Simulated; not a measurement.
**Structure relaxation of GaW3**

Method: DFT PBE, scalar-relativistic, plane waves, PAW.

The start puts GaW3 on the ReO3 structure type (Pm-3m, No. 221), with Ga in place of Re, W in place of O, at a guessed volume.

The final relaxation ran on this input, with the default PAW datasets:

```yaml
crystal:
  lattice:
    - [4.6259688511, 0.0, 0.0]
    - [0.0, 4.6259688511, 0.0]
    - [0.0, 0.0, 4.6259688511]
  atoms:
    - { symbol: Ga, position: [0.0, 0.0, 0.0] }
    - { symbol: W, position: [0.5, 0.0, 0.0] }
    - { symbol: W, position: [0.0, 0.5, 0.0] }
    - { symbol: W, position: [0.0, 0.0, 0.5] }
basis:
  ecutwfc: 420
kpoints:
  mp_grid: { grid: [10, 10, 10] }
hamiltonian:
  xc: pbe
scf:
  occupations: { method: gaussian, width: 0.1 }
output:
  forces: true
  stress: true
  eigenvalues: true
relax:
  adjacent_minimum: "off"
  f_tol: 0.01
  max_steps: 80
  cell: { stress_tol: 0.05 }
```

Launched as:

```bash
dft run input.yaml --threads 1 --pin off --max-ram 2560MiB --backend cpu --events-out ev --progress --plain --runs-dir out
```

The run took 36 s on 1 thread of Arm Neoverse V2, with other jobs on the host, peak memory 0.44 GiB.

The program printed at the end:

```
SCF converged after 5 iterations
Free energy (F): -34924.872509 eV
Harris-Foulkes:  -34924.872509 eV  (|F-HF|=1.46e-11)
Internal energy: -34924.845400 eV  (E = F + TS)
E sigma→0 (E₀):  -34924.858955 eV
Entropy (-TS):   -0.027109 eV (-6.777 meV/atom)
Fermi energy:    10.798531 eV
--- Per-component energies (eV) ---
  E_band       = -741.702364
  E_kinetic    = 1451.776023
  E_local      = -6324.437321  (includes V_loc(G=0)·N_el)
  E_nonlocal   = 427.113843
  E_hartree    = 2618.849573
  E_xc         = -861.548538
  E_vxc        = -762.925195  (∫ρ·V_xc dr)
  E_paw        = -27667.938782  (= ΣΔE_a)
  E_vpaw       = -770.928501  (= ΣTr[D̂ρ^β])
  E_aug_tail   = -0.000296  (compensation charges beyond the density's cutoff)
  E_ewald      = -4568.659902
  E_smearing   = -0.027109  (= −TS)
  E_closure    = 0.000000  (closes the sum)
  Σ components = -34924.872509   (vs F -34924.872509, Δ=0.00e0)
--- Forces (eV/Å), atoms counted from 1 ---
  atom   1  Ga     0.00000000     0.00000000     0.00000000
  atom   2  W      0.00000000     0.00000000     0.00000000
  atom   3  W      0.00000000     0.00000000     0.00000000
  atom   4  W      0.00000000     0.00000000     0.00000000
  max |Σ_I F_I| component: 1.07e-29 eV/Å
--- Stress (GPa, compression-positive) ---
       -0.000350       0.000000       0.000000
        0.000000      -0.000350       0.000000
        0.000000       0.000000      -0.000350
  P = ⅓ Tr σ = -0.0003 GPa (-0.003 kbar)
--- Relaxed structure (3 steps of the walk, 3 accepted, 1 SCFs on fresh bases) ---
  F+E_penalty+E_count = -34924.87250932 eV   max|allowed force component| = 8.891e-30 eV/Å   (the final SCF, on the basis selected at the relaxed cell)
  cell:  # Å, volume = 99.2187 Å³
    - [4.629469, 0.0, 0.000000]
    - [0.0, 4.629469, 0.0]
    - [0.000000, 0.0, 4.629469]
  atoms:
    - { symbol: Ga, position: [0.000000, 0.000000, 0.000000] }
    - { symbol: W, position: [0.5, 0.000000, 0.000000] }
    - { symbol: W, position: [0.000000, 0.5, 0.000000] }
    - { symbol: W, position: [0.000000, 0.000000, 0.5] }
```

Absolute energies hang on the potentials; compare differences alone.

The result has space group Pm-3m (No. 221). Ga has 6 W at 2.31 Å; W is coordinated by 2 Ga at 2.31 Å.

Against the elements it lies at 3.16 eV/atom. Energies over the elements count from the elements' standard structures at the same level, with no empirical corrections.

For metals, differences of a few meV/atom aren't resolved. Spin–orbit coupling is left out.

Symmetry constrained the relaxation, so the result can be a saddle point.